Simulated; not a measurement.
Input file:

```yaml
crystal:
  periodic: [false, false, false]
  atoms:
    - {symbol: Si, position_ang: [0.000000, 0.000000, 0.000000]}
    - {symbol: N, position_ang: [0.000000, 0.000000, 4.183000]}
basis:
  gaussian: {orbitals: STO-3G}
magnetization: {spin_polarized: false, initial_magnetization: 3}
hamiltonian: {xc: {name: B3LYP}}
correlation: {method: ccsdt_q_b, electrons: all}
```

```sh
$ dft run in.yaml --threads 1 --pin off --events-out ev --progress --plain --max-ram 2393MiB
```

Output:

```
199 factors; integrals over basis functions are off by at most 1.9e-8 eV
mean field evaluation 1: about -9237.9864 eV, gradient 5.6e0 eV
mean field evaluation 2: about -9237.9864 eV, gradient 5.6e0 eV
mean field evaluation 4: about -9199.9944 eV, gradient 1.2e1 eV
mean field evaluation 8: about -9244.7193 eV, gradient 5.2e-1 eV
mean field evaluation 16: about -9228.3736 eV, gradient 5.6e0 eV
mean field evaluation 32: about -9244.6603 eV, gradient 2.1e-1 eV
mean field evaluation 64: about -9189.6518 eV, gradient 4.7e0 eV
mean field -9244.72322751 eV, -339.7373123126 hartree, gradient 1.8e-6 eV, S^2 3.750000; 6 other end points of the search recorded, 0 dependent functions left out
mean field evaluation 96: about -9228.9549 eV, gradient 4.3e-2 eV
unrestricted determinant -9228.95492055 eV, -339.1578377199 hartree, S^2 4.7497
reference -9222.42649523 eV, -338.9179225145 hartree; 12, 9 occupied and 2, 5 virtual orbitals, 199 factors
second order -5.24444418 eV of doubles, -0.39220559 eV of singles
cycle   1  -2.44739607 eV  change    -1.0e0 eV  update   1.5e-1
cycle   2  -3.27637791 eV  change   -8.3e-1 eV  update   1.4e-1
...
cycle 290  -6.18196485 eV  change   -1.1e-4 eV  update   1.1e-3
cycle 291  -6.18186661 eV  change    9.8e-5 eV  update   1.1e-3
cycle 292  -6.18062190 eV  change    1.2e-3 eV  update   1.1e-3
cycle 293  -6.18337252 eV  change   -2.8e-3 eV  update   1.1e-3
cycle 294  -6.18569404 eV  change   -2.3e-3 eV  update   1.1e-3
cycle 295  -6.18831146 eV  change   -2.6e-3 eV  update   1.1e-3
cycle 296  -6.18770720 eV  change    6.0e-4 eV  update   1.1e-3
cycle 297  -6.18760999 eV  change    9.7e-5 eV  update   1.1e-3
cycle 298  -6.18791613 eV  change   -3.1e-4 eV  update   1.1e-3
cycle 299  -6.19187995 eV  change   -4.0e-3 eV  update   1.1e-3
Error: not converged in 300 cycles: update norm 1.070e-3, energy change -1.030e-2 eV, smallest ratio of the change in the update to the step in singles and doubles: 1.8e-3
```

The run gave no result to rely on (not converged).

Ran on 1 thread of Arm Neoverse V1, shared host: 13 s wall, 0.26 GiB peak host memory.
